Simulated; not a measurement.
# What a trial cell of ZrFe3 relaxes into

Method: DFT PBE, scalar-relativistic, plane waves, PAW. Cutoff 420 eV, Γ-centred k mesh, Gaussian smearing, collinear spin, first started from parallel moments.

The start puts ZrFe3 on the A15 structure type (Pm-3n, No. 223), with Zr in place of Si, Fe in place of Cr, at a guessed volume.

```xyz
8
Lattice="4.6626 0.0000 0.0000 0.0000 4.6626 0.0000 0.0000 0.0000 4.6626" Properties=species:S:1:pos:R:3 pbc="T T T"
Zr    0.0000    0.0000    0.0000
Zr    2.3313    2.3313    2.3313
Fe    0.0000    2.3313    1.1656
Fe    0.0000    2.3313    3.4969
Fe    1.1656    0.0000    2.3313
Fe    3.4969    0.0000    2.3313
Fe    2.3313    3.4969    0.0000
Fe    2.3313    1.1656    0.0000
```

Cell and atoms relax at zero pressure; the relaxation can't lower the symmetry of the start. After a coarse first stage the cell is made exact in the group found at 0.06 Å.

Formation energies are uncorrected and refer to the elements' standard structures at the same level.

(1) Which crystal results?

(2) What are its volume, energy, gap and moment?

Answers

(1) It keeps Pm-3n (No. 223). The result has the A15 structure. Conventional cell: a = 4.863 Å. Around Zr lie 12 Fe at 2.72 Å; Fe is coordinated by 2 Fe at 2.43 Å, 4 Zr at 2.72 Å and 8 Fe at 2.98 Å.

```
Zr Fe
1.0
     4.86327    0.00000    0.00000
     0.00000    4.86327    0.00000
     0.00000    0.00000    4.86327
Zr Fe
2 6
Cartesian
  0.0000 0.0000 0.0000
  2.4316 2.4316 2.4316
  0.0000 2.4316 1.2158
  0.0000 2.4316 3.6474
  1.2158 0.0000 2.4316
  3.6474 0.0000 2.4316
  2.4316 3.6474 0.0000
  2.4316 1.2158 0.0000
```

(2) The volume per atom is 14.38 Å³ and the density is 7.47 g/cm³. The energy over the elements is 0.07 eV/atom. The gap on the 8×8×8 mesh is 0 eV (a metal) and the net moment per atom is 1.58 μB. The largest site moment is 2.32 μB.

The final run used a 8×8×8 mesh on its 8-atom cell and 0.10 eV smearing. For metals, differences of a few meV/atom aren't resolved. A structure relaxed within its symmetry needn't be a true minimum. The steps took of the order of 4 core-minutes in all.